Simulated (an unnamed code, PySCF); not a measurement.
Molecule: C3H6O (charge 0, singlet). 
Structure (B3LYP-D3(BJ)/def2-TZVP (unnamed code) minimum search):
```
C
C 1 1.3271
H 2 1.0825 1 121.90
H 2 1.0847 3 116.79 1 179.46
H 1 1.0863 2 120.26 3 -1.03
C 1 1.4963 5 115.57 2 178.75
H 6 1.0922 1 110.53 5 60.03
H 6 1.0967 7 107.77 1 -120.37
O 6 1.4280 7 105.02 8 -118.62
H 9 0.9640 6 107.86 7 -175.79
```


Quantity: enthalpy of formation at 298 K (from the atomisation energy, B3LYP-D3(BJ)/def2-TZVP harmonic zero-point and thermal terms from PySCF, and the atoms' enthalpies of formation in the G2/97 table; no spin-orbit terms, and no core term in the frozen-core levels), in kcal/mol. Valence correlation only, unless marked. UHF or UKS for open shells. No spin-orbit coupling. Non-relativistic. The coupled-cluster limit lacks core correlation, which all-electron functionals hold. CBS marks a two-point X^-3 extrapolation of the correlation energy; Hartree-Fock from the larger set. The bracket is a focal-point correction in the basis named.

Measured: -29.8 kcal/mol (CRC Handbook, as tabulated in the package chemicals); it holds spin-orbit and relativistic effects, and any other conformers, which these rows lack, and core correlation, which the frozen-core levels lack. This is an older compilation, not checked against later work.

```
level                                                                 program  enthalpy of formation at 298 K (kcal/mol)  error against measurement
-------------------------------------------------------------  --------------  -----------------------------------------  -------------------------
revPBE-D4/def2-TZVPD                                          unnamed + dftd4                                      -27.6                        2.2
PBE0-D3(BJ)/def2-TZVPD                                        unnamed + dftd3                                      -32.8                       -3.0
PBE0-D4/def2-TZVP                                             unnamed + dftd4                                      -31.8                       -2.0
BHLYP-D3(BJ)/def2-TZVPD                                       unnamed + dftd3                                        0.8                       30.6
M06-2X/def2-TZVPD                                                       PySCF                                      -28.3                        1.5
RPA@PBE/cc-pVQZ                                                       unnamed                                       23.6                       53.4
RI-MP2/cc-pVQZ                                                        unnamed                                      -34.2                       -4.4
CCSD(T)/cc-pwCVTZ                                                     unnamed                                       -6.0                       23.8
RI-MP2/CBS(cc-pVTZ,cc-pVQZ)+[CCSD(T)-MP2]/cc-pVDZ                     unnamed                                      -31.3                       -1.5
RI-MP2/CBS(aug-cc-pVTZ,aug-cc-pVQZ)+[CCSD(T)-MP2]/aug-cc-pVTZ         unnamed                                      -29.5                        0.3
```

Nearest to the measured value here: RI-MP2/CBS(aug-cc-pVTZ,aug-cc-pVQZ)+[CCSD(T)-MP2]/aug-cc-pVTZ; farthest: RPA@PBE/cc-pVQZ.
